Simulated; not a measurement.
C₄H₂⁺. Total charge 1; doublet. Geometry PBE-D4/def2-TZVP; atoms count from 1.

Cartesian coordinates in Å:
```
C -0.026 0.662 -0.041
C 0.075 -1.900 0.117
C -0.075 1.900 -0.117
C 0.026 -0.662 0.041
H 0.118 -2.979 0.183
H -0.118 2.979 -0.183
```

The structure comes from a short search, and lower isomers may exist.

Estimate the Mulliken populations from the PBE0/def2-TZVP orbitals of the program.


| atom | charge (e) | spin (α − β) |
| --- | --- | --- |
| C1 | 0.12 | 0.06 |
| C2 | 0.10 | 0.45 |
| C3 | 0.10 | 0.45 |
| C4 | 0.12 | 0.06 |
| H5 | 0.28 | -0.01 |
| H6 | 0.28 | -0.01 |
Mulliken values and Mayer orders depend strongly on the basis.

Where does the spin sit?

Summed by element: C 1.03, H -0.03, of 1 unpaired in all. Largest on single atoms: C2 0.45, C3 0.45, C1 0.06.

And the Mayer bond orders between bonded heavy atoms (over 0.3)?

C1–C3 2.30 (1.24 Å); C1–C4 1.67 (1.33 Å); C2–C4 2.30 (1.24 Å).
